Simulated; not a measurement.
Geometry (Å), basis def2-TZVP:
```xyz
6

C     -0.22134     0.46873     0.00069
S     -0.22615    -1.35288    -0.01082
H      1.09700    -1.50014    -0.00837
H     -1.26161     0.77764    -0.00382
H      0.26878     0.82813     0.90027
H      0.27929     0.83883    -0.88848
```

Output of a run of the program:

```
Functional definition: B3LYP
integrals: 0.02 GiB planned
627 factors; their error is unknown
mean field: 0.22 GiB planned
mean field evaluation 1: about -11934.4408 eV, gradient 4.5e1 eV
mean field evaluation 2: about -11931.1875 eV, gradient 5.4e1 eV
mean field evaluation 4: about -11938.9899 eV, gradient 1.6e0 eV
mean field evaluation 8: about -11939.0036 eV, gradient 3.8e-2 eV
mean field -11939.00364700 eV, -438.7502914799 hartree, gradient 4.3e-5 eV, S^2 0.000000; 0 other end points of the search recorded, 0 dependent functions left out
the calculation of the forces begins
reference -11939.00384967 eV, -438.7502989281 hartree; 13, 13 occupied and 79, 79 virtual orbitals, 627 factors
relax step   1: F+E_penalty+E_count = -11939.14724636 eV  Δ(F+E_penalty+E_count) = +0.000e0 eV  max|allowed force component| = 3.161e-1 eV/Å  Δτ_max = 0.0000 Å  (24 SCF iters, accepted)
these checks for a lower state are left out or cut short: starts, cluster_reference, orbital_swaps, neighbouring_geometries, increment
integrals: 0.02 GiB planned
627 factors; their error is unknown
mean field: 0.22 GiB planned
mean field evaluation 16: about -11939.0025 eV, gradient 2.5e-3 eV
mean field -11939.01089284 eV, -438.7505577597 hartree, gradient 1.4e-5 eV, S^2 0.000000; 0 other end points of the search recorded, 0 dependent functions left out
the calculation of the forces begins
reference -11939.01109618 eV, -438.7505652323 hartree; 13, 13 occupied and 79, 79 virtual orbitals, 627 factors
relax step   2: F+E_penalty+E_count = -11939.15405537 eV  Δ(F+E_penalty+E_count) = -6.809e-3 eV  max|allowed force component| = 1.396e-1 eV/Å  Δτ_max = 0.0303 Å  (28 SCF iters, accepted)
these checks for a lower state are left out or cut short: starts, cluster_reference, orbital_swaps, neighbouring_geometries, increment
integrals: 0.02 GiB planned
627 factors; their error is unknown
mean field: 0.22 GiB planned
mean field -11939.01139878 eV, -438.7505763524 hartree, gradient 1.4e-5 eV, S^2 0.000000; 0 other end points of the search recorded, 0 dependent functions left out
the calculation of the forces begins
reference -11939.01160237 eV, -438.7505838344 hartree; 13, 13 occupied and 79, 79 virtual orbitals, 627 factors
relax step   3: F+E_penalty+E_count = -11939.15452603 eV  Δ(F+E_penalty+E_count) = -4.707e-4 eV  max|allowed force component| = 3.981e-2 eV/Å  Δτ_max = 0.0033 Å  (29 SCF iters, accepted)
these checks for a lower state are left out or cut short: starts, cluster_reference, orbital_swaps, neighbouring_geometries, increment
integrals: 0.02 GiB planned
627 factors; their error is unknown
mean field: 0.22 GiB planned
mean field evaluation 32: about -11939.0115 eV, gradient 6.9e-5 eV
mean field -11939.01145559 eV, -438.7505784402 hartree, gradient 1.4e-5 eV, S^2 0.000000; 0 other end points of the search recorded, 0 dependent functions left out
the calculation of the forces begins
reference -11939.01165921 eV, -438.7505859232 hartree; 13, 13 occupied and 79, 79 virtual orbitals, 627 factors
relax step   4: F+E_penalty+E_count = -11939.15456581 eV  Δ(F+E_penalty+E_count) = -3.978e-5 eV  max|allowed force component| = 1.904e-2 eV/Å  Δτ_max = 0.0027 Å  (29 SCF iters, accepted)
these checks for a lower state are left out or cut short: starts, cluster_reference, orbital_swaps, neighbouring_geometries, increment
integrals: 0.02 GiB planned
627 factors; their error is unknown
mean field: 0.22 GiB planned
mean field -11939.01144906 eV, -438.7505782003 hartree, gradient 1.4e-5 eV, S^2 0.000000; 0 other end points of the search recorded, 0 dependent functions left out
the calculation of the forces begins
reference -11939.01165269 eV, -438.7505856834 hartree; 13, 13 occupied and 79, 79 virtual orbitals, 627 factors
relax step   5: F+E_penalty+E_count = -11939.15457958 eV  Δ(F+E_penalty+E_count) = -1.377e-5 eV  max|allowed force component| = 1.709e-3 eV/Å  Δτ_max = 0.0012 Å  (29 SCF iters, accepted)
integrals: 0.02 GiB planned
627 factors; their error is unknown
mean field: 0.22 GiB planned
mean field -11939.01144906 eV, -438.7505782003 hartree, gradient 1.4e-5 eV, S^2 0.000000; 1 other end points of the search recorded, 0 dependent functions left out
the calculation of the forces begins
reference -11939.01165269 eV, -438.7505856834 hartree; 13, 13 occupied and 79, 79 virtual orbitals, 627 factors
Total energy: -11939.15478320 eV, -438.7558456330 hartree
Atom 0 at    -0.215240     0.464303     0.000326 Å, force     0.000187     0.000062    -0.000015 eV/Å
Atom 1 at    -0.227415    -1.358667    -0.012247 Å, force     0.001017     0.000499     0.000003 eV/Å
Atom 2 at     1.104148    -1.532626    -0.006675 Å, force    -0.001396    -0.000241     0.000008 eV/Å
Atom 3 at    -1.258858     0.774129    -0.002960 Å, force    -0.001098    -0.001034     0.000005 eV/Å
Atom 4 at     0.262047     0.850462     0.898448 Å, force     0.000635     0.000332     0.001707 eV/Å
Atom 5 at     0.271297     0.862706    -0.887425 Å, force     0.000655     0.000382    -0.001709 eV/Å
Dipole moment:     0.154228     0.285626     0.002741 e Å
```

Q: Write an input that produces this run.

A: One answer among several that fit: 
Input:
```yaml
crystal:
  periodic: [false, false, false]
  atoms:
    - {symbol: C, position_ang: [-0.22134168, 0.46872511, 0.00068878]}
    - {symbol: S, position_ang: [-0.22614713, -1.35288342, -0.01082003]}
    - {symbol: H, position_ang: [1.09700265, -1.50014188, -0.00836918]}
    - {symbol: H, position_ang: [-1.26160639, 0.77764252, -0.00381834]}
    - {symbol: H, position_ang: [0.26877710, 0.82813100, 0.90026782]}
    - {symbol: H, position_ang: [0.27929380, 0.83883271, -0.88848276]}
basis:
  gaussian:
    orbitals: def2-TZVP
hamiltonian:
  xc: b3lyp
  dispersion: d3bj
relax: {f_tol: 0.002, max_steps: 150}
```
